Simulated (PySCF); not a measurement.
C5H7Cl.
Atom-mapped SMILES: `[CH3:1][C@:2]1([Cl:3])[CH:4]=[CH:5][CH2:6]1` (hydrogens: H7, H8, H9 on C1; H10 on C4; H11 on C5; H12, H13 on C6)

The same species was optimised twice, with GFN2-xTB and with PBE0-D3(BJ)/def2-SVP (PySCF), and the same property calculations (PySCF, gas phase) were run on both structures.

```
   coordinate  GFN2-xTB  PBE0-D3(BJ)/def2-SVP  change
   C2–Cl3 (Å)     1.794                 1.812  +0.018
    C4=C5 (Å)     1.330                 1.340  +0.010
    C2–C6 (Å)     1.555                 1.562  +0.007
    C5–C6 (Å)     1.505                 1.509  +0.004
    C2–C4 (Å)     1.505                 1.507  +0.002
    C1–C2 (Å)     1.513                 1.511  -0.002
C1–C2–Cl3 (°)     109.0                 108.7    -0.3
Cl3–C2–C6 (°)     112.8                 113.0    +0.2
 C1–C2–C4 (°)     117.5                 117.7    +0.2
Cl3–C2–C4 (°)     113.1                 112.9    -0.2
 C4–C2–C6 (°)      86.1                  86.3    +0.2
 C2–C4–C5 (°)      93.8                  93.6    -0.2
 C4–C5–C6 (°)      94.8                  94.7    -0.1
 C1–C2–C6 (°)     117.0                 116.9    -0.1
```

Rotational constants: A = 4493, B = 2518, C = 2134 MHz (GFN2-xTB) against A = 4485, B = 2472, C = 2107 MHz (PBE0-D3(BJ)/def2-SVP). Atoms that the bonding makes alike are paired by their places after alignment.

On the GFN2-xTB structure: lowest singlet, TDDFT (eV) 6.25 [B3LYP/def2-SVPD]; lowest triplet, Tamm–Dancoff (eV) 4.32 [B3LYP/def2-SVPD]; isotropic polarisability (au) 71.1 [B3LYP/def2-SVPD]; HOMO (eV) -7.40 [B3LYP/def2-SVPD]; LUMO (eV) -0.51 [B3LYP/def2-SVPD]; dipole (D) 2.26 [B3LYP/def2-SVPD]; HOMO (eV) -7.60 [PBE0/pcSseg-1]; LUMO (eV) -0.16 [PBE0/pcSseg-1]; dipole (D) 2.23 [PBE0/pcSseg-1]; GIAO shielding of C1 (ppm) 155.6 [PBE0/pcSseg-1]; GIAO shielding of C2 (ppm) 115.3 [PBE0/pcSseg-1]; GIAO shielding of Cl3 (ppm) 726.7 [PBE0/pcSseg-1]; GIAO shielding of C4 (ppm) 33.3 [PBE0/pcSseg-1]; GIAO shielding of C5 (ppm) 42.2 [PBE0/pcSseg-1]; GIAO shielding of C6 (ppm) 135.3 [PBE0/pcSseg-1].

Question: What do these properties become on the PBE0-D3(BJ)/def2-SVP structure?

Answer: 
```json
{"property": "lowest singlet, TDDFT (eV)", "level": "B3LYP/def2-SVPD", "on GFN2-xTB": "6.25", "on PBE0-D3(BJ)/def2-SVP": "6.17", "change": "-0.08"}
{"property": "lowest triplet, Tamm–Dancoff (eV)", "level": "B3LYP/def2-SVPD", "on GFN2-xTB": "4.32", "on PBE0-D3(BJ)/def2-SVP": "4.22", "change": "-0.10"}
{"property": "isotropic polarisability (au)", "level": "B3LYP/def2-SVPD", "on GFN2-xTB": "71.1", "on PBE0-D3(BJ)/def2-SVP": "72.5", "change": "+1.4"}
{"property": "HOMO (eV)", "level": "B3LYP/def2-SVPD", "on GFN2-xTB": "-7.40", "on PBE0-D3(BJ)/def2-SVP": "-7.39", "change": "+0.01"}
{"property": "LUMO (eV)", "level": "B3LYP/def2-SVPD", "on GFN2-xTB": "-0.51", "on PBE0-D3(BJ)/def2-SVP": "-0.60", "change": "-0.09"}
{"property": "dipole (D)", "level": "B3LYP/def2-SVPD", "on GFN2-xTB": "2.26", "on PBE0-D3(BJ)/def2-SVP": "2.32", "change": "+0.06"}
{"property": "energy, GFN2-xTB geometry as zero (kcal/mol)", "level": "B3LYP/def2-SVPD", "on GFN2-xTB": "0.0", "on PBE0-D3(BJ)/def2-SVP": "-1.1", "change": "-1.1"}
{"property": "HOMO (eV)", "level": "PBE0/pcSseg-1", "on GFN2-xTB": "-7.60", "on PBE0-D3(BJ)/def2-SVP": "-7.59", "change": "+0.01"}
{"property": "LUMO (eV)", "level": "PBE0/pcSseg-1", "on GFN2-xTB": "-0.16", "on PBE0-D3(BJ)/def2-SVP": "-0.25", "change": "-0.09"}
{"property": "dipole (D)", "level": "PBE0/pcSseg-1", "on GFN2-xTB": "2.23", "on PBE0-D3(BJ)/def2-SVP": "2.29", "change": "+0.06"}
{"property": "energy, GFN2-xTB geometry as zero (kcal/mol)", "level": "PBE0/pcSseg-1", "on GFN2-xTB": "0.0", "on PBE0-D3(BJ)/def2-SVP": "-0.4", "change": "-0.4"}
{"property": "GIAO shielding of C1 (ppm)", "level": "PBE0/pcSseg-1", "on GFN2-xTB": "155.6", "on PBE0-D3(BJ)/def2-SVP": "153.4", "change": "-2.2"}
{"property": "GIAO shielding of C2 (ppm)", "level": "PBE0/pcSseg-1", "on GFN2-xTB": "115.3", "on PBE0-D3(BJ)/def2-SVP": "111.5", "change": "-3.8"}
{"property": "GIAO shielding of Cl3 (ppm)", "level": "PBE0/pcSseg-1", "on GFN2-xTB": "726.7", "on PBE0-D3(BJ)/def2-SVP": "712.4", "change": "-14.3"}
{"property": "GIAO shielding of C4 (ppm)", "level": "PBE0/pcSseg-1", "on GFN2-xTB": "33.3", "on PBE0-D3(BJ)/def2-SVP": "30.4", "change": "-2.9"}
{"property": "GIAO shielding of C5 (ppm)", "level": "PBE0/pcSseg-1", "on GFN2-xTB": "42.2", "on PBE0-D3(BJ)/def2-SVP": "39.9", "change": "-2.3"}
{"property": "GIAO shielding of C6 (ppm)", "level": "PBE0/pcSseg-1", "on GFN2-xTB": "135.3", "on PBE0-D3(BJ)/def2-SVP": "132.4", "change": "-2.9"}
```

The heavy atoms differ by 0.014 Å rms after alignment. Among bonds between heavy atoms C2–Cl3 changes most (+0.018 Å). Changes are differences of the printed values. Neither structure is proved a minimum here.

Wall time of the runs with 13 atoms in the input: PBE0/pcSseg-1 NMR shielding (2 runs), 13 to 14 s each; PBE0-D3(BJ)/def2-SVP geometry optimisation, 48 s; TDDFT B3LYP/def2-SVPD (2 runs), 22 s to 2.4 min each. They ran on one thread (processor not recorded). This isn't a like-for-like benchmark.
